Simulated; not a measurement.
Molecular dynamics of CH6Si + H3N

The input (input.yaml):

```yaml
crystal:
  periodic: [false, false, false]
  atoms:
    - { symbol: "N", position_ang: [-0.274336, 0.535186, -1.923105] }
    - { symbol: H, position_ang: [-0.742956, 1.430874, -1.820864] }
    - { symbol: H, position_ang: [0.621565, 0.730664, -2.361251] }
    - { symbol: H, position_ang: [-0.817337, 0.002594, -2.597783] }
    - { symbol: C, position_ang: [0.336525, -1.302631, 0.890232] }
    - { symbol: Si, position_ang: [-0.014056, 0.510887, 1.230653] }
    - { symbol: H, position_ang: [-0.395948, -1.943381, 1.392936] }
    - { symbol: H, position_ang: [1.332274, -1.583886, 1.249355] }
    - { symbol: H, position_ang: [0.282795, -1.480253, -0.186664] }
    - { symbol: H, position_ang: [-1.390775, 0.918168, 0.828639] }
    - { symbol: H, position_ang: [0.977022, 1.424179, 0.592091] }
    - { symbol: H, position_ang: [0.085127, 0.757701, 2.70576] }
basis:
  gaussian: { orbitals: "6-31G*" }
hamiltonian:
  xc: pbe0
  dispersion: d4
md:
  timestep: 0.5
  n_steps: 250
  ensemble: nvt_nose_hoover
  temperature: 300.0
  initial_velocities: maxwell_boltzmann
  seed: 888141
  nose_hoover: { tau: 100.0, chain_length: 1 }
  masses: [{ species: H, mass: 2.014 }]
scf:
  lower_state_search: "off"
```

Launched with:

```bash
$ dft run input.yaml --threads 1 --pin off --max-ram 2048MiB --backend cpu --events-out ev --progress --plain --runs-dir out
```

It starts from a relaxed structure.

Output, in part (one step line in 5, the closing report, with atoms numbered from 0):

```
md step     0: t =     0.00 fs  T =   300.0 K  F+E_penalty+E_count = -10544.19857450 eV  E_kin = 0.387780 eV  conserved = -10543.81079450 eV  (13 SCF iters)
md step     5: t =     2.50 fs  T =   230.0 K  F+E_penalty+E_count = -10544.10740557 eV  E_kin = 0.297265 eV  conserved = -10543.81014969 eV  (13 SCF iters)
md step    10: t =     5.00 fs  T =   159.5 K  F+E_penalty+E_count = -10544.01604807 eV  E_kin = 0.206192 eV  conserved = -10543.80993925 eV  (12 SCF iters)
md step    15: t =     7.50 fs  T =   155.8 K  F+E_penalty+E_count = -10544.01128114 eV  E_kin = 0.201342 eV  conserved = -10543.81019797 eV  (14 SCF iters)
md step    20: t =    10.00 fs  T =   169.5 K  F+E_penalty+E_count = -10544.02870586 eV  E_kin = 0.219136 eV  conserved = -10543.81013621 eV  (12 SCF iters)
md step    25: t =    12.50 fs  T =   189.6 K  F+E_penalty+E_count = -10544.05451605 eV  E_kin = 0.245135 eV  conserved = -10543.81042305 eV  (13 SCF iters)
md step    30: t =    15.00 fs  T =   163.9 K  F+E_penalty+E_count = -10544.02033762 eV  E_kin = 0.211862 eV  conserved = -10543.81009186 eV  (13 SCF iters)
md step    35: t =    17.50 fs  T =   158.6 K  F+E_penalty+E_count = -10544.01287772 eV  E_kin = 0.204996 eV  conserved = -10543.81011797 eV  (13 SCF iters)
md step    40: t =    20.00 fs  T =   175.5 K  F+E_penalty+E_count = -10544.03414196 eV  E_kin = 0.226910 eV  conserved = -10543.81025692 eV  (13 SCF iters)
md step    45: t =    22.50 fs  T =   185.7 K  F+E_penalty+E_count = -10544.04622922 eV  E_kin = 0.240037 eV  conserved = -10543.81018480 eV  (13 SCF iters)
md step    50: t =    25.00 fs  T =   192.7 K  F+E_penalty+E_count = -10544.05426485 eV  E_kin = 0.249138 eV  conserved = -10543.81026340 eV  (13 SCF iters)
md step    55: t =    27.50 fs  T =   191.2 K  F+E_penalty+E_count = -10544.05085093 eV  E_kin = 0.247184 eV  conserved = -10543.81005117 eV  (12 SCF iters)
md step    60: t =    30.00 fs  T =   210.8 K  F+E_penalty+E_count = -10544.07512307 eV  E_kin = 0.272516 eV  conserved = -10543.81043482 eV  (13 SCF iters)
md step    65: t =    32.50 fs  T =   171.2 K  F+E_penalty+E_count = -10544.02224393 eV  E_kin = 0.221323 eV  conserved = -10543.81025779 eV  (14 SCF iters)
md step    70: t =    35.00 fs  T =   121.9 K  F+E_penalty+E_count = -10543.95692096 eV  E_kin = 0.157592 eV  conserved = -10543.80983582 eV  (13 SCF iters)
md step    75: t =    37.50 fs  T =   154.0 K  F+E_penalty+E_count = -10543.99764053 eV  E_kin = 0.199118 eV  conserved = -10543.81027780 eV  (13 SCF iters)
md step    80: t =    40.00 fs  T =   180.6 K  F+E_penalty+E_count = -10544.03025454 eV  E_kin = 0.233498 eV  conserved = -10543.81021993 eV  (13 SCF iters)
md step    85: t =    42.50 fs  T =   189.3 K  F+E_penalty+E_count = -10544.03950048 eV  E_kin = 0.244660 eV  conserved = -10543.81030015 eV  (13 SCF iters)
md step    90: t =    45.00 fs  T =   168.9 K  F+E_penalty+E_count = -10544.01099726 eV  E_kin = 0.218378 eV  conserved = -10543.81013051 eV  (14 SCF iters)
md step    95: t =    47.50 fs  T =   166.8 K  F+E_penalty+E_count = -10544.00608267 eV  E_kin = 0.215601 eV  conserved = -10543.80994476 eV  (13 SCF iters)
md step   100: t =    50.00 fs  T =   215.2 K  F+E_penalty+E_count = -10544.06660987 eV  E_kin = 0.278120 eV  conserved = -10543.81038237 eV  (12 SCF iters)
md step   105: t =    52.50 fs  T =   218.6 K  F+E_penalty+E_count = -10544.06805233 eV  E_kin = 0.282528 eV  conserved = -10543.81034604 eV  (13 SCF iters)
md step   110: t =    55.00 fs  T =   165.5 K  F+E_penalty+E_count = -10543.99665299 eV  E_kin = 0.213899 eV  conserved = -10543.81024834 eV  (14 SCF iters)
md step   115: t =    57.50 fs  T =   100.6 K  F+E_penalty+E_count = -10543.91048890 eV  E_kin = 0.130021 eV  conserved = -10543.80982121 eV  (12 SCF iters)
md step   120: t =    60.00 fs  T =   123.2 K  F+E_penalty+E_count = -10543.93842151 eV  E_kin = 0.159277 eV  conserved = -10543.81010170 eV  (14 SCF iters)
md step   125: t =    62.50 fs  T =   163.4 K  F+E_penalty+E_count = -10543.98828086 eV  E_kin = 0.211221 eV  conserved = -10543.81045805 eV  (13 SCF iters)
md step   130: t =    65.00 fs  T =   143.2 K  F+E_penalty+E_count = -10543.95906175 eV  E_kin = 0.185142 eV  conserved = -10543.80994865 eV  (12 SCF iters)
md step   135: t =    67.50 fs  T =   156.4 K  F+E_penalty+E_count = -10543.97374802 eV  E_kin = 0.202172 eV  conserved = -10543.81025377 eV  (13 SCF iters)
md step   140: t =    70.00 fs  T =   154.4 K  F+E_penalty+E_count = -10543.96812144 eV  E_kin = 0.199635 eV  conserved = -10543.81013188 eV  (13 SCF iters)
md step   145: t =    72.50 fs  T =   157.5 K  F+E_penalty+E_count = -10543.96896479 eV  E_kin = 0.203559 eV  conserved = -10543.81001995 eV  (13 SCF iters)
md step   150: t =    75.00 fs  T =   182.1 K  F+E_penalty+E_count = -10543.99762340 eV  E_kin = 0.235386 eV  conserved = -10543.81034098 eV  (14 SCF iters)
md step   155: t =    77.50 fs  T =   176.0 K  F+E_penalty+E_count = -10543.98560346 eV  E_kin = 0.227557 eV  conserved = -10543.80988231 eV  (12 SCF iters)
md step   160: t =    80.00 fs  T =   214.3 K  F+E_penalty+E_count = -10544.03140431 eV  E_kin = 0.277054 eV  conserved = -10543.81034233 eV  (12 SCF iters)
md step   165: t =    82.50 fs  T =   206.9 K  F+E_penalty+E_count = -10544.01689490 eV  E_kin = 0.267396 eV  conserved = -10543.81030750 eV  (13 SCF iters)
md step   170: t =    85.00 fs  T =   149.3 K  F+E_penalty+E_count = -10543.93813123 eV  E_kin = 0.192986 eV  conserved = -10543.80995074 eV  (14 SCF iters)
md step   175: t =    87.50 fs  T =   129.5 K  F+E_penalty+E_count = -10543.90935240 eV  E_kin = 0.167386 eV  conserved = -10543.80994070 eV  (13 SCF iters)
md step   180: t =    90.00 fs  T =   169.8 K  F+E_penalty+E_count = -10543.95798685 eV  E_kin = 0.219525 eV  conserved = -10543.80991536 eV  (13 SCF iters)
md step   185: t =    92.50 fs  T =   243.5 K  F+E_penalty+E_count = -10544.04870277 eV  E_kin = 0.314802 eV  conserved = -10543.81061990 eV  (13 SCF iters)
md step   190: t =    95.00 fs  T =   201.4 K  F+E_penalty+E_count = -10543.98780161 eV  E_kin = 0.260325 eV  conserved = -10543.81005834 eV  (13 SCF iters)
md step   195: t =    97.50 fs  T =   155.0 K  F+E_penalty+E_count = -10543.92310824 eV  E_kin = 0.200309 eV  conserved = -10543.80979222 eV  (13 SCF iters)
md step   200: t =   100.00 fs  T =   174.8 K  F+E_penalty+E_count = -10543.94485219 eV  E_kin = 0.225979 eV  conserved = -10543.81023655 eV  (13 SCF iters)
md step   205: t =   102.50 fs  T =   176.6 K  F+E_penalty+E_count = -10543.94199178 eV  E_kin = 0.228278 eV  conserved = -10543.80986944 eV  (13 SCF iters)
md step   210: t =   105.00 fs  T =   206.5 K  F+E_penalty+E_count = -10543.97582594 eV  E_kin = 0.266902 eV  conserved = -10543.81041440 eV  (13 SCF iters)
md step   215: t =   107.50 fs  T =   164.7 K  F+E_penalty+E_count = -10543.91583641 eV  E_kin = 0.212855 eV  conserved = -10543.80998017 eV  (13 SCF iters)
md step   220: t =   110.00 fs  T =   136.8 K  F+E_penalty+E_count = -10543.87537043 eV  E_kin = 0.176843 eV  conserved = -10543.80963429 eV  (13 SCF iters)
md step   225: t =   112.50 fs  T =   202.4 K  F+E_penalty+E_count = -10543.95575837 eV  E_kin = 0.261587 eV  conserved = -10543.81033956 eV  (13 SCF iters)
md step   230: t =   115.00 fs  T =   208.5 K  F+E_penalty+E_count = -10543.95686875 eV  E_kin = 0.269507 eV  conserved = -10543.81001270 eV  (13 SCF iters)
md step   235: t =   117.50 fs  T =   208.7 K  F+E_penalty+E_count = -10543.95077764 eV  E_kin = 0.269819 eV  conserved = -10543.80995180 eV  (13 SCF iters)
md step   240: t =   120.00 fs  T =   232.0 K  F+E_penalty+E_count = -10543.97398611 eV  E_kin = 0.299913 eV  conserved = -10543.81005704 eV  (14 SCF iters)
md step   245: t =   122.50 fs  T =   241.5 K  F+E_penalty+E_count = -10543.97869694 eV  E_kin = 0.312142 eV  conserved = -10543.81013190 eV  (13 SCF iters)
md step   250: t =   125.00 fs  T =   215.6 K  F+E_penalty+E_count = -10543.93771182 eV  E_kin = 0.278726 eV  conserved = -10543.81005957 eV  (13 SCF iters)
Total energy: -10543.93773694 eV, -387.4825648947 hartree
Atom 0 at    -0.340612     0.555562    -2.435010 Å, force    -0.256102    -1.091124    -0.671821 eV/Å
Atom 1 at    -1.127126     0.602161    -1.784524 Å, force     0.266285     0.789328    -0.198669 eV/Å
Atom 2 at    -0.204668     1.410580    -2.989749 Å, force    -0.521874    -0.313275     0.622389 eV/Å
Atom 3 at    -0.661301    -0.173255    -3.099697 Å, force     0.534300     0.586296     0.316975 eV/Å
Atom 4 at     0.320719    -1.332782     0.977889 Å, force    -0.243932     0.350622     0.136212 eV/Å
Atom 5 at     0.088381     0.534646     1.458194 Å, force     0.622895    -0.787577     0.557712 eV/Å
Atom 6 at    -0.671920    -1.853232     0.980713 Å, force     0.745182     0.350576     0.082188 eV/Å
Atom 7 at     1.025755    -1.879191     1.671969 Å, force    -0.684684     0.646150    -0.747622 eV/Å
Atom 8 at     0.697842    -1.337514    -0.059935 Å, force     0.036289    -0.257080     0.322197 eV/Å
Atom 9 at    -0.878201     1.300019     0.657989 Å, force    -0.219284     0.012367    -0.488264 eV/Å
Atom 10 at     1.398209     1.305247     1.460159 Å, force    -0.412844    -0.327635    -0.035999 eV/Å
Atom 11 at    -0.500095     0.588630     2.829703 Å, force     0.133769     0.041351     0.104701 eV/Å
Dipole moment:    -0.287629    -0.067775    -0.342313 e Å
```

All steps were run. The conserved energy stayed within 0.11 meV per atom of its start (net change 0.061 meV per atom), so the integration is sound. The mean temperature of the second half is 39 % below the set value. A run of 0.12 ps of so small a system gives no equilibrium averages.

The same pairs are bonded in the first frame and the last. Pairs count as bonded within 1.25 times the sum of covalent radii (0.12 Å more for H–H).

Last frame:

```xyz
12
Properties=species:S:1:pos:R:3
N -0.341 0.556 -2.435
H -1.127 0.602 -1.784
H -0.205 1.411 -2.990
H -0.661 -0.173 -3.100
C 0.321 -1.333 0.978
Si 0.088 0.535 1.458
H -0.672 -1.853 0.981
H 1.026 -1.879 1.672
H 0.698 -1.337 -0.060
H -0.878 1.300 0.658
H 1.398 1.305 1.460
H -0.500 0.589 2.830
```

Run time: 13 min on 1 thread of Arm Neoverse N1, with other jobs on the host, peak memory 0.11 GiB.
